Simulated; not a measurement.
# CHBCl+ (quintet): trial inputs and their diagnosis

2 inputs are run for CHBCl+ (quintet) as typed; the log has to tell whether the result can be used and what must change.

Method: the settings change from run to run; program: unnamed code, Gaussian basis.

26 further runs of the same task are left out: 9 that didn't finish, 17 set aside as unsound or not needed.

## (1) What is computed

The geometry is a PBE0/def2-TZVP stationary point (not a proven minimum) of the parent state, kept for this charge and spin.

4 atoms, charge 1, spin multiplicity 5.

Atoms are counted from 1 here; the program's logs count them from 0.

Bond lengths: B1–C2 1.477 Å, C2–Cl3 1.724 Å, C2–H4 1.088 Å. Angles: B1–C2–Cl3 123.8°, B1–C2–H4 126.9°, Cl3–C2–H4 109.3°.

As a file:

| atom | x (Å) | y (Å) | z (Å) |
| --- | --- | --- | --- |
| B1 | 0.0000 | -0.4495 | 1.9288 |
| C2 | 0.0000 | 0.4656 | 0.7691 |
| Cl3 | 0.0000 | -0.0648 | -0.8713 |
| H4 | 0.0000 | 1.5530 | 0.7950 |

## (2) Attempt 1

Input file in.yaml:

```yaml
crystal:
  periodic: [false, false, false]
  atoms:
    - {symbol: B, position_ang: [0.000000, -0.449484, 1.928752]}
    - {symbol: C, position_ang: [0.000000, 0.465571, 0.769072]}
    - {symbol: Cl, position_ang: [0.000000, -0.064811, -0.871300]}
    - {symbol: H, position_ang: [0.000000, 1.552953, 0.795047]}
basis:
  gaussian: {orbitals: 6-31G}
total_charge: 1
magnetization: {spin_polarized: true, initial_magnetization: 4}
correlation: {method: mp2, electrons: outside_noble_gas}
frozen_core: true
```

Run with:

```
$ dft run in.yaml --threads 1 --pin off --events-out ev --progress --plain --max-ram 2393MiB
```

Log:

```text
Error: YAML parse error: error: line 13 column 1: unknown field `frozen_core`, expected one of crystal, accuracy, basis, kpoints, hamiltonian, magnetization, projection, total_charge, correlation, batch, efield, external_charges, scf, relax, neb, saddle, md, ramp, phonons, dielectric, real_time, elastic, magnetic_configurations, gw, evaluate, workflow, output, checkpoint, execution
  --> <input>:13:1
   |
11 | magnetization: {spin_polarized: true, initial_magnetization: 4}
12 | correlation: {method: mp2, electrons: outside_noble_gas}
13 | frozen_core: true
   | ^ unknown field `frozen_core`, expected one of crystal, accuracy, basis, kpoints, hamiltonian, magnetization, projection, total_charge, correlation, batch, efield, external_charges, scf, relax, neb, saddle, md, ramp, phonons, dielectric, real_time, elastic, magnetic_configurations, gw, evaluate, workflow, output, checkpoint, execution
```

Wall time 0.03 s (1 thread of Intel Xeon Platinum 8488C, shared host).

What is wrong: The run was refused. The input holds a key that the program doesn't read here. To mend it, remove it or spell it as the reference does.

## (3) Attempt 2

Input file in.yaml:

```yaml
crystal:
  periodic: [false, false, false]
  atoms:
    - {symbol: B, position_ang: [0.000000, -0.449484, 1.928752]}
    - {symbol: C, position_ang: [0.000000, 0.465571, 0.769072]}
    - {symbol: Cl, position_ang: [0.000000, -0.064811, -0.871300]}
    - {symbol: H, position_ang: [0.000000, 1.552953, 0.795047]}
basis:
  gaussian: {orbitals: cc-pVDZ}
total_charge: 1
magnetization: {spin_polarized: false, initial_magnetization: 4}
correlation: {method: sc_nevpt2, electrons: all, active_space: {window: {electrons: 6, orbitals: 6}, places: [1, 2]}}
```

The command is unchanged.

Log:

```text
Error: invalid value for `correlation.active_space`: name one of window, places and ras
```

It took 0.03 s on 1 thread of Intel Xeon Platinum 8488C, shared host.

**Diagnosis.** The run was refused. The active space is defined twice. To mend it, keep one definition.

## (4) How the runs ended

| attempt | level | ended | cause | time |
| --- | --- | --- | --- | --- |
| 1 | MP2 on UHF/6-31G | refused | the input holds a key that the program doesn't read here | 0.03 s |
| 2 | NEVPT2(6,6)/cc-pVDZ | refused | the active space is defined twice | 0.03 s |

2 refused.
